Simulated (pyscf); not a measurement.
Optimised with ωB97X-D3(BJ)/def2-SVP in PySCF.

Question: O=Sn=O (SMILES [O]=[Sn]=[O]) + H₂ (SMILES [H][H]) → O=SnH–OH (SMILES [O]=[SnH][OH])
Surface: singlet. Broken: H–H. Formed: H–Sn, H–O. Give ΔE‡ and ΔE from ωB97M-D3(BJ)/def2-TZVP, relative to the separated reactants.

Answer: ΔE‡ = 21.7 kcal/mol, ΔE = -46.7 kcal/mol. Zero-point energy shifts the barrier by +1.5 kcal/mol. It is an addition across a multiple bond or ene-type step, with an imaginary mode of 1659i cm⁻¹. On the product side the descent ends in a point that may be a rotor saddle (no frequency run), 2.7 kcal/mol over the lowest minimum found and 65.9 kcal/mol under the saddle at ωB97X-D3(BJ)/def2-TZVP. At the saddle there is also a short H–Sn contact that neither side keeps. O=SnH–OH lies 65.7 kcal/mol over its isomer HO–Sn:–OH [singlet] (electronic energy, ωB97M-D3(BJ)/def2-TZVP). This is the saddle that the search found; another between the same sides may lie lower. Elements past Kr carry the def2 core potentials, without spin-orbit coupling.
